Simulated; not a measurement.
Cartesian coordinates in Å:
```
F -1.867 0.222 -0.240
C -0.655 0.505 0.277
C 0.531 0.301 -0.623
F 0.280 -0.148 -1.869
C 0.272 -0.655 0.508
F -0.189 -1.878 0.178
H -0.673 1.336 0.975
H 1.373 0.983 -0.578
H 0.927 -0.666 1.373
```

Charge 0, multiplicity 1.

Problem. List the B3LYP/def2-TZVPP orbital energies in eV (the Gaussian-basis code of the program). (Best estimate.)

Solution. Computed: Occupied: -672.05, -672.05, -672.05, -279.70, -279.69, -279.69, -33.94, -33.38, -33.38, -24.23, -17.63, -17.63, -16.04, -15.50, -13.74, -13.74, -13.68, -13.68, -11.98, -11.38, -11.38, -11.11, -8.24, -8.24. Lowest empty: -0.19, 0.98, 2.02, 2.02, 3.24, 3.99, 3.99, 4.37.

B3LYP here is the variant with VWN-RPA as its local correlation; programs differ in this.
